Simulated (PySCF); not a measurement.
# C4H7N (SMILES N[C@]12C[C@H]1C2): levels of theory compared

Aim: a comparison of 6 runs (HF/3-21G, B3LYP/6-31G*, PBE0/def2-SVP, SVWN5/def2-SVP, CCSD(T)/STO-3G) of C4H7N. Input form: a Python script.

The results are computed with PySCF 2.14.0.

## Step 1: The structure to begin with

C4H7N has 12 atoms, charge 0, and is taken as a singlet. SMILES: `N[C@]12C[C@H]1C2`. The shape is that of a GFN2-xTB optimisation. This is one conformer, not always the lowest.

Bond lengths: N1–C2 1.418 Å, C2–C3 1.493 Å, C2–C4 1.488 Å, C3–C4 1.505 Å, C2–C5 1.493 Å, C4–C5 1.505 Å, N1–H6 1.013 Å, N1–H7 1.013 Å, C3–H8 1.084 Å, C3–H9 1.087 Å, C4–H10 1.067 Å, C5–H11 1.087 Å, C5–H12 1.083 Å. Some angles: N1–C2–C3 131.5°, N1–C2–C4 135.2°, N1–C2–C5 131.6°, C3–C2–C4 60.6°, C3–C2–C5 96.8°, C4–C2–C5 60.6°, C2–C3–C4 59.5°, C2–C4–C3 59.8°, C2–C4–C5 59.8°, C3–C4–C5 95.8°.

## Step 2: Energy and gradient at HF/3-21G (run 1)

The input, run.py:

```python
import pyscf.grad
from pyscf import gto

system = gto.M(
    atom='''
N      0.187291    -0.081126     3.305792
C     -0.108414    -0.170283     0.644548
C      1.272901    -1.618607    -1.342707
C      1.016843     1.206571    -1.533626
C     -1.792708     1.269990    -1.100331
H     -1.457565     0.389189     4.164541
H      0.795291    -1.763568     3.987360
H      3.111906    -2.370794    -0.847920
H      0.226862    -2.803560    -2.655613
H      2.372362     2.669295    -1.825872
H     -3.022315     0.259063    -2.399291
H     -2.602455     3.013811    -0.396880
''',
    basis='3-21g',
    verbose=4,
    unit='bohr',
    max_memory=1860,
)

hf = system.RHF()
hf.conv_tol = 1e-10
hf.kernel()
if not hf.converged:
    hf = hf.newton().run(hf.mo_coeff, hf.mo_occ)

energy = hf.e_tot
print('E = %.10f Eh' % energy)
grad = hf.Gradients().kernel()
hf.analyze()
```

On the command line:

```console
$ OMP_NUM_THREADS=1 python run.py
```

The log of the run:

```text
PySCF version 2.14.0

[... 80 lines left out ...]
Total Energy =                        -208.697449990387696
[... 9 lines left out ...]
MO #3   energy= -11.1792414870134  occ= 2
[... 7 lines left out ...]
MO #11  energy= -0.69012378758603  occ= 2
[... 7 lines left out ...]
MO #19  energy= -0.308650989715231 occ= 2
[... 7 lines left out ...]
MO #27  energy= 0.384504623960605  occ= 0
[... 7 lines left out ...]
MO #35  energy= 0.982085557526547  occ= 0
[... 7 lines left out ...]
MO #43  energy= 1.20662850842146   occ= 0
[... 7 lines left out ...]
MO #51  energy= 1.52349473242858   occ= 0
[... 7 lines left out ...]
MO #59  energy= 3.06757344031263   occ= 0
[... 74 lines left out ...]
Dipole moment(X, Y, Z, Debye): -0.78963, -0.88924,  0.77428
```

Wall time 4.5 s (1 thread of Intel Xeon at 2.70GHz, shared host); peak memory 0.13 GiB.

## Step 3: Energy and gradient at B3LYP/6-31G(d) (spherical functions) (run 2)

The input, input.xyz:

```xyz
12
C4H7N
N      0.099110    -0.042930     1.749350
C     -0.057370    -0.090110     0.341080
C      0.673590    -0.856530    -0.710530
C      0.538090     0.638490    -0.811560
C     -0.948660     0.672050    -0.582270
H     -0.771310     0.205950     2.203780
H      0.420850    -0.933240     2.110020
H      1.646750    -1.254570    -0.448700
H      0.120050    -1.483580    -1.405290
H      1.255400     1.412530    -0.966210
H     -1.599340     0.137090    -1.269650
H     -1.377160     1.594840    -0.210020
```

The input, job.py:

```python
import pyscf.grad
from pyscf import gto, dft

system = gto.Mole()
system.atom = 'input.xyz'
system.verbose = 3
system.max_memory = 1860
system.basis = '6-31g*'
system.charge = 0
system.build()

mf = dft.RKS(system)
mf.xc = 'b3lyp'
mf.grids.level = 5
mf.conv_tol = 1e-10
mf.kernel()
if not mf.converged:
    mf = mf.newton().run(mf.mo_coeff, mf.mo_occ)

energy = mf.e_tot
print('E(%s) = %.9f' % ('B3LYP', energy))
grad = mf.Gradients().kernel()
dip = mf.dip_moment()
pop, q = mf.mulliken_pop()
```

On the command line:

```console
$ OMP_NUM_THREADS=1 python job.py
```

The log of the run:

```text
converged SCF energy = -211.283952062291
[... 9 lines left out ...]
Dipole moment(X, Y, Z, Debye): -0.61344, -0.71661,  0.92416
[... 97 lines left out ...]
charge of   11H =      0.13503
```

Run time: 50 s. Hardware: 1 thread of Intel Xeon at 2.70GHz, shared host; peak memory 0.86 GiB.

## Step 4: Energy and gradient at B3LYP/6-31G(d) (Cartesian functions) (run 3)

Changes to input.xyz since step 3:

```diff
@@ -1,3 +1,3 @@
 12
-C4H7N
+
 N      0.099110    -0.042930     1.749350
```

The input, calc.py:

```python
import pyscf.grad
from pyscf import gto, dft

mol = gto.M(
    atom='input.xyz',
    verbose=4,
    cart=True,
    max_memory=1860,
    spin=0,
    basis='6-31g*',
)

mf = dft.RKS(mol)
mf.xc = 'b3lyp'
mf.grids.level = 5
mf.conv_tol = 1e-10
mf.kernel()
if not mf.converged:
    mf = mf.newton().run(mf.mo_coeff, mf.mo_occ)

energy = mf.e_tot
print('E = %.10f Eh' % energy)
grad = mf.Gradients().kernel()
mf.analyze()
```

On the command line:

```console
$ OMP_NUM_THREADS=1 python calc.py
```

The log of the run:

```text
PySCF version 2.14.0

[... 108 lines left out ...]
MO #5   energy= -10.1801483804714  occ= 2
[... 11 lines left out ...]
MO #17  energy= -0.293176720726644 occ= 2
[... 11 lines left out ...]
MO #29  energy= 0.225380146958561  occ= 0
[... 11 lines left out ...]
MO #41  energy= 0.696799039212195  occ= 0
[... 11 lines left out ...]
MO #53  energy= 0.960551946843184  occ= 0
[... 11 lines left out ...]
MO #65  energy= 1.77136601940029   occ= 0
[... 11 lines left out ...]
MO #77  energy= 2.44356345531827   occ= 0
[... 11 lines left out ...]
MO #89  energy= 4.52863454738493   occ= 0
[... 104 lines left out ...]
Dipole moment(X, Y, Z, Debye): -0.61664, -0.71939,  0.91747
```

Run time: 47 s. Hardware: 1 thread of Intel Xeon at 2.70GHz, shared host; peak memory 0.91 GiB.

Runs 4 to 5 aren't shown in full; the table further down has their settings and results.

## Step 5: The energy at CCSD(T)/STO-3G (run 6)

The input, calc.py:

```python
from pyscf import gto, scf, cc

molecule = gto.Mole()
molecule.atom = '''
N      0.187291    -0.081126     3.305792
C     -0.108414    -0.170283     0.644548
C      1.272901    -1.618607    -1.342707
C      1.016843     1.206571    -1.533626
C     -1.792708     1.269990    -1.100331
H     -1.457565     0.389189     4.164541
H      0.795291    -1.763568     3.987360
H      3.111906    -2.370794    -0.847920
H      0.226862    -2.803560    -2.655613
H      2.372362     2.669295    -1.825872
H     -3.022315     0.259063    -2.399291
H     -2.602455     3.013811    -0.396880
'''
molecule.max_memory = 1860
molecule.verbose = 4
molecule.basis = 'sto-3g'
molecule.charge = 0
molecule.unit = 'bohr'
molecule.build()

myscf = scf.RHF(molecule)
myscf.conv_tol = 1e-10
myscf.kernel()
if not myscf.converged:
    myscf = myscf.newton().run(myscf.mo_coeff, myscf.mo_occ)

mycc = cc.CCSD(myscf, frozen=5)
mycc.kernel()
e_t = mycc.ccsd_t()
e_final = mycc.e_tot + e_t
print('E = %.10f Eh' % e_final)
dip = myscf.dip_moment()
pop, q = myscf.mulliken_pop()
```

On the command line:

```console
$ OMP_NUM_THREADS=1 python calc.py
```

The log of the run:

```text
PySCF version 2.14.0

[... 64 lines left out ...]
converged SCF energy = -207.312948207335
[... 12 lines left out ...]
Init t2, MP2 energy = -207.569918535462  E_corr(MP2) -0.256970328126757
[... 10 lines left out ...]
CCSD converged
[... 3 lines left out ...]
Dipole moment(X, Y, Z, Debye): -0.73658, -0.81897,  0.59097
[... 45 lines left out ...]
charge of   11H =      0.06538
```

It took 1.9 s on 1 thread of Intel Xeon at 2.70GHz, shared host; peak memory 0.11 GiB.

## Step 6: The series

```tsv
run	level	integration grid	Cartesian functions	energy (Eh)	dipole moment (D) of the reference	HOMO energy (eV)	LUMO energy (eV)	wall time
1	HF/3-21G	–	no	-208.697450	1.42	-8.40	7.11	4.5 s
2	B3LYP/6-31G* (spherical functions)	5	no	-211.283952	1.32	-5.26	2.25	50 s
3	B3LYP/6-31G* (Cartesian functions)	5	yes	-211.287650	1.32	-5.26	2.22	47 s
4	PBE0/def2-SVP	5	no	-210.898710	1.34	-5.68	1.91	68 s
5	SVWN5/def2-SVP	5	no	-209.247516	1.44	-4.48	0.87	34 s
6	CCSD(T)/STO-3G	–	no	-207.641777	1.25	-7.01	11.63	1.9 s
```

## Step 7: Results

| quantity | value |
| --- | --- |
| run 6: total energy | -207.64178 Eh |
| run 6: dipole moment (Hartree–Fock density) | 1.25 D |
| run 6: HOMO energy (Hartree–Fock orbitals) | -7.01 eV |
| run 6: LUMO energy (Hartree–Fock orbitals) | 11.63 eV |
| run 6: HOMO–LUMO gap (Hartree–Fock orbitals) | 18.64 eV |
| run 6: correlation energy (5 core orbitals frozen) | -328.8 mEh |
| run 6: (T) correction | -3.70 mEh |
| run 6: T1 diagnostic | 0.005 |

**Reading.** Over runs 1, 2, 3, 4, 5 the dipole moment (its size) runs from 1.32 D (B3LYP/6-31G*) to 1.44 D (SVWN5/def2-SVP). The two ends differ in method and basis. Over runs 1, 2, 3, 4, 5 the HOMO–LUMO gap runs from 5.36 eV (SVWN5/def2-SVP) to 15.50 eV (HF/3-21G). Totals of different functionals can't be ranked against each other. In run 6 the basis is minimal, so the values are rough. All runs together took 3.5 min, the longest 68 s.
